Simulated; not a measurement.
Two isomers of C3H3NO: A = `c1cnoc1`, B = `C#C/N=C/O`.

Program: an electronic-structure code. Geometries: PBE0-D4/def2-TZVP. ΔE: electronic, gas phase. CBS: MP2 limit from def2 TZ/QZ plus the TZ coupled-cluster correction, frozen cores. Functionals use def2-TZVPP. B3LYP here is the variant with VWN-RPA as its local correlation; programs differ in this. Each species was taken in one conformer, which may not be the lowest.

Q: Which is lower in electronic energy at CCSD(T)/CBS, and by how much? (An estimate is asked.)

A: the program gave: A, by 59.1 kJ/mol.

Q: Give E(B) − E(A) in kJ/mol with B3LYP-D4, r2SCAN-D4, B2PLYP, PBE0-D4, B3LYP, BLYP-D4, HF/def2-TZVPP. (Estimate.)

A: The calculation gave: B3LYP-D4 49.7, r2SCAN-D4 68.3, B2PLYP 51.4, PBE0-D4 72.3, B3LYP 45.7, BLYP-D4 47.1, HF/def2-TZVPP 17.5. None reverses the order clearly.

Q: Does the order hold for the free energy at 298.15 K (harmonic terms from PBE0-D4)? (Best estimate.)

A: the program gave: Yes: G(B) − G(A) = +47.3 kJ/mol, for one conformer each.

Largest T1 diagnostic: 0.016.

In def2-TZVPP, CCSD(T) changes the Hartree–Fock value by +43.5 kJ/mol (the triples alone add +7.9 kJ/mol) and MP2 changes it by +46.6 kJ/mol. From BLYP to BHLYP (50 % exact exchange), in def2-TZVPP and without D4, E(B) − E(A) moves by +3.3 kJ/mol.

Wall times of runs on species here (8 atoms): BLYP-D4/def2-TZVPP single point (2 runs), 0.7 to 1 s each; PBE0-D4/def2-TZVP vibrational analysis (2 runs), 32 to 50 s each. They ran on 4 threads of Arm Neoverse V2 (where recorded). Some hosts were shared, so the times are rough. The program was a development build.
